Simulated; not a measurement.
The input, for the program:

```yaml
crystal:
  periodic: [false, false, false]
  atoms:
    - {symbol: Be, position_ang: [0.000000, 0.000000, 1.052730]}
    - {symbol: Be, position_ang: [0.000000, 0.000000, -1.052730]}
    - {symbol: H, position_ang: [0.000000, 0.000000, 2.400248]}
    - {symbol: H, position_ang: [0.000000, 0.000000, -2.400248]}
basis:
  gaussian: {orbitals: STO-3G}
magnetization: {spin_polarized: false}
correlation: {method: ccsd, electrons: outside_noble_gas}
scf: {omitted_lower_state_checks: [cluster_reference]}
```

```sh
$ dft run in.yaml --threads 1 --pin off --events-out ev --progress --plain --max-ram 2393MiB
```

Question: Roughly how long does this take on 1 thread of Arm Neoverse V1, shared host, and how much host memory?

Answer: 0.09 s wall and 0.06 GiB.

```
these checks for a lower state are left out or cut short: cluster_reference
137 factors; integrals over basis functions are off by at most 2.7e-3 eV
mean field evaluation 1: about -814.4521 eV, gradient 1.3e1 eV
mean field evaluation 2: about -814.6361 eV, gradient 1.3e1 eV
mean field evaluation 4: about -815.7736 eV, gradient 1.8e-1 eV
mean field evaluation 8: about -815.7725 eV, gradient 1.1e-3 eV
mean field -815.77248466 eV, -29.9790858608 hartree, gradient 6.3e-7 eV, S^2 0.000000; 0 other end points of the search recorded, 0 dependent functions left out
2 core orbitals not correlated: weight in the atoms' cores, before any rotation towards them, 1.000 or more for the frozen orbitals, at most 0.000 for the correlated occupied ones
reference -815.77248466 eV, -29.9790858608 hartree; 3, 3 occupied and 7, 7 virtual orbitals, 137 factors
second order -1.00632275 eV of doubles, -0.00000000 eV of singles
cycle   1  -1.33590137 eV  change   -3.3e-1 eV  update   5.4e-2
cycle   2  -1.52931171 eV  change   -1.9e-1 eV  update   2.3e-2
cycle   3  -1.53501099 eV  change   -5.7e-3 eV  update   5.2e-3
cycle   4  -1.53603663 eV  change   -1.0e-3 eV  update   1.0e-3
cycle   5  -1.53599381 eV  change    4.3e-5 eV  update   3.6e-4
cycle   6  -1.53572892 eV  change    2.6e-4 eV  update   6.9e-5
cycle   7  -1.53581667 eV  change   -8.8e-5 eV  update   1.8e-5
cycle   8  -1.53578977 eV  change    2.7e-5 eV  update   5.6e-6
cycle   9  -1.53578801 eV  change    1.8e-6 eV  update   1.7e-6
Total energy: -817.30827267 eV, -30.0355250292 hartree
Checks for a lower state left out: cluster_reference
```
